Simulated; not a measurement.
Pulling on the C1–C2 bond in C2H4O (SMILES CC=O) (multiplicity 1 held, fragments rigid). Energies count from the point at 1.500 Å.
Geometry at that point (charge 0, multiplicity 1):
```json
[
 {"atom": "C", "x (Å)": "-1.1504", "y (Å)": "0.2077", "z (Å)": "-0.1133"},
 {"atom": "C", "x (Å)": "0.3187", "y (Å)": "0.2754", "z (Å)": "0.1841"},
 {"atom": "O", "x (Å)": "1.1109", "y (Å)": "-0.5935", "z (Å)": "-0.0708"},
 {"atom": "H", "x (Å)": "-1.4303", "y (Å)": "1.0464", "z (Å)": "-0.7576"},
 {"atom": "H", "x (Å)": "-1.7156", "y (Å)": "0.3246", "z (Å)": "0.8160"},
 {"atom": "H", "x (Å)": "-1.4068", "y (Å)": "-0.7352", "z (Å)": "-0.5923"},
 {"atom": "H", "x (Å)": "0.6557", "y (Å)": "1.2136", "z (Å)": "0.6755"}
]
```

R- and RO- levels are restricted; in cc, def2 and unpolarised 6-31G sets they are followed outwards from rest. Active spaces are followed from a long bond inwards. Curves can end on different states.

Cores are frozen in the correlated methods.

Run with Gaussian orbitals. Each number belongs to the level named beside it.

R-PBE/cc-pVTZ gives 118.89 kcal/mol for the energy at R = 4.801 Å.

### Question
How do the other levels lie against it? Give each less PBE: R-r2SCAN/cc-pVTZ, R-B3LYP/cc-pVTZ, R-wB97X-V/cc-pVTZ, R-MP2/cc-pVTZ, R-CCSD(T)/cc-pVTZ, SC-NEVPT2 on CASSCF(2,2)/cc-pVTZ, FIC-MRCISD+Q on CASSCF(2,2)/cc-pVTZ.

### Answer
R-r2SCAN/cc-pVTZ 9.08; R-B3LYP/cc-pVTZ 13.49; R-wB97X-V/cc-pVTZ 50.14; R-MP2/cc-pVTZ -15.40; R-CCSD(T)/cc-pVTZ -30.67; SC-NEVPT2 on CASSCF(2,2)/cc-pVTZ -24.41; FIC-MRCISD+Q on CASSCF(2,2)/cc-pVTZ -21.48 kcal/mol. 3 of 7 lie above PBE; the widest gap is to R-wB97X-V/cc-pVTZ. At 4.801 Å the bond is broken and R-CCSD(T) falls below both multireference levels, which is a failure of coupled cluster on a closed-shell reference and not the bond's true energy.

Doubts at one or more of the structures used: a restricted determinant that unrestricted orbitals would lower (R-PBE/cc-pVTZ, R-r2SCAN/cc-pVTZ, R-B3LYP/cc-pVTZ, R-wB97X-V/cc-pVTZ, R-MP2/cc-pVTZ, R-CCSD(T)/cc-pVTZ); other coupled-cluster roots lie near (R-CCSD(T)/cc-pVTZ).
